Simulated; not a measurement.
Born–Oppenheimer molecular dynamics of BH3NS (6 atoms, charge -1, multiplicity 1). It starts from a relaxed structure.

Theory: RKS PBE0-D4/def2-SVP.

| Quantity | Value |
| --- | --- |
| ensemble | NVE (velocity Verlet) |
| time step | 1 fs |
| steps asked | 240 |
| starting velocities drawn for | 500 K |
| seed | 345864 |

Frames 2 fs apart, positions in Å, forces in eV/Å.

Velocities at 180.0 fs (Å/ps):

```
N -1.96 0.29 -2.64
B -0.62 -1.17 -1.14
S 0.47 0.61 1.01
H 5.50 7.72 11.64
H 18.82 -11.24 5.42
H -5.37 -7.40 -0.16
```

```xyz
6
Properties=species:S:1:pos:R:3:forces:R:3 time_fs=180.0 energy_less_start_eV=0.204 T=107
N -0.609 -0.149 -1.149 -0.98 0.54 -0.48
B 0.410 -0.534 -0.388 0.88 0.20 1.05
S 0.638 0.306 1.438 0.08 -0.43 -0.38
H -1.067 0.592 -0.591 -0.28 -0.22 -0.57
H 1.297 -1.317 -0.677 0.21 -0.22 0.10
H -0.630 0.757 1.312 0.09 0.13 0.27
6
Properties=species:S:1:pos:R:3:forces:R:3 time_fs=182.0 energy_less_start_eV=0.215 T=88
N -0.614 -0.148 -1.155 -0.70 0.60 -0.02
B 0.411 -0.536 -0.389 1.09 -0.09 0.75
S 0.639 0.307 1.440 -0.04 -0.42 -0.44
H -1.060 0.601 -0.581 -0.14 -0.46 -0.77
H 1.335 -1.341 -0.664 -0.40 0.27 0.19
H -0.638 0.744 1.317 0.19 0.10 0.29
6
Properties=species:S:1:pos:R:3:forces:R:3 time_fs=184.0 energy_less_start_eV=0.208 T=100
N -0.621 -0.145 -1.161 0.23 -0.13 0.06
B 0.415 -0.539 -0.386 0.69 0.00 0.35
S 0.640 0.307 1.441 -0.01 -0.44 -0.46
H -1.060 0.595 -0.598 -0.38 -0.01 -0.39
H 1.359 -1.356 -0.643 -0.68 0.48 0.18
H -0.640 0.736 1.333 0.14 0.12 0.27
6
Properties=species:S:1:pos:R:3:forces:R:3 time_fs=186.0 energy_less_start_eV=0.191 T=134
N -0.627 -0.142 -1.167 1.20 -0.97 0.04
B 0.422 -0.541 -0.383 -0.16 0.44 0.05
S 0.641 0.307 1.442 0.13 -0.47 -0.43
H -1.074 0.588 -0.630 -0.63 0.50 0.07
H 1.358 -1.353 -0.616 -0.55 0.35 0.06
H -0.636 0.732 1.359 0.00 0.15 0.21
6
Properties=species:S:1:pos:R:3:forces:R:3 time_fs=188.0 energy_less_start_eV=0.166 T=179
N -0.631 -0.142 -1.172 1.41 -0.89 0.42
B 0.428 -0.542 -0.379 -1.20 1.12 -0.03
S 0.642 0.306 1.442 0.25 -0.48 -0.36
H -1.110 0.598 -0.660 -0.30 0.14 -0.05
H 1.337 -1.337 -0.587 -0.07 -0.06 -0.13
H -0.632 0.734 1.394 -0.09 0.16 0.14
6
Properties=species:S:1:pos:R:3:forces:R:3 time_fs=190.0 energy_less_start_eV=0.167 T=181
N -0.630 -0.144 -1.177 1.05 -0.35 0.77
B 0.429 -0.538 -0.376 -1.94 1.67 0.06
S 0.643 0.305 1.442 0.22 -0.43 -0.28
H -1.157 0.613 -0.694 0.30 -0.54 -0.35
H 1.313 -1.324 -0.563 0.40 -0.47 -0.28
H -0.631 0.741 1.433 -0.03 0.13 0.08
6
Properties=species:S:1:pos:R:3:forces:R:3 time_fs=192.0 energy_less_start_eV=0.139 T=235
N -0.627 -0.148 -1.179 0.79 -0.26 0.57
B 0.425 -0.529 -0.372 -1.83 1.55 0.16
S 0.645 0.303 1.441 0.09 -0.33 -0.20
H -1.195 0.608 -0.739 0.47 -0.61 -0.27
H 1.303 -1.328 -0.549 0.37 -0.41 -0.29
H -0.631 0.754 1.476 0.12 0.06 0.02
6
Properties=species:S:1:pos:R:3:forces:R:3 time_fs=194.0 energy_less_start_eV=0.088 T=329
N -0.621 -0.152 -1.180 0.80 -0.70 -0.11
B 0.413 -0.515 -0.367 -0.96 0.83 0.28
S 0.646 0.301 1.440 -0.01 -0.25 -0.11
H -1.215 0.582 -0.794 0.04 0.02 0.14
H 1.306 -1.346 -0.546 -0.09 0.08 -0.16
H -0.626 0.769 1.520 0.22 0.01 -0.03
6
Properties=species:S:1:pos:R:3:forces:R:3 time_fs=196.0 energy_less_start_eV=0.082 T=344
N -0.613 -0.158 -1.181 0.51 -0.87 -0.78
B 0.399 -0.497 -0.362 0.08 0.06 0.54
S 0.648 0.299 1.440 0.03 -0.21 -0.03
H -1.235 0.557 -0.844 -0.34 0.50 0.38
H 1.305 -1.362 -0.549 -0.46 0.51 -0.02
H -0.613 0.784 1.562 0.18 0.01 -0.07
6
Properties=species:S:1:pos:R:3:forces:R:3 time_fs=198.0 energy_less_start_eV=0.079 T=349
N -0.604 -0.166 -1.184 -0.65 -0.12 -1.11
B 0.384 -0.480 -0.355 0.86 -0.42 0.90
S 0.650 0.296 1.438 0.16 -0.20 0.05
H -1.265 0.548 -0.881 0.07 0.07 0.19
H 1.289 -1.359 -0.553 -0.48 0.62 0.07
H -0.594 0.801 1.602 0.04 0.06 -0.10
6
Properties=species:S:1:pos:R:3:forces:R:3 time_fs=200.0 energy_less_start_eV=0.079 T=350
N -0.597 -0.175 -1.191 -1.64 0.58 -1.25
B 0.372 -0.463 -0.344 1.05 -0.47 1.10
S 0.652 0.293 1.438 0.27 -0.18 0.15
H -1.292 0.542 -0.911 0.55 -0.41 0.01
H 1.254 -1.333 -0.555 -0.14 0.38 0.10
H -0.574 0.819 1.638 -0.08 0.10 -0.11
6
Properties=species:S:1:pos:R:3:forces:R:3 time_fs=202.0 energy_less_start_eV=0.073 T=359
N -0.594 -0.182 -1.200 -1.47 0.46 -1.19
B 0.364 -0.449 -0.330 0.53 -0.16 0.88
S 0.654 0.290 1.437 0.24 -0.09 0.28
H -1.300 0.521 -0.939 0.34 -0.18 0.09
H 1.215 -1.293 -0.553 0.44 -0.12 0.07
H -0.556 0.841 1.670 -0.07 0.09 -0.14
```

Of the whole run (240 fs, mean temperature of the second half 243 K): The conserved energy stayed within 0.35 meV per atom of its start (net change 0.15 meV per atom), so the integration is sound. The temperature averaged 0.49 of the 500 K drawn at the start: a run that starts near a minimum puts about half its kinetic energy into the potential. A run of 0.24 ps of so small a system gives no equilibrium averages. Limits of this set-up: an anion without diffuse functions, the dipole of an ion depends on the origin.

Run time: 4.5 min on 1 thread of Arm Neoverse V2 (shared host), peak memory 0.11 GiB.
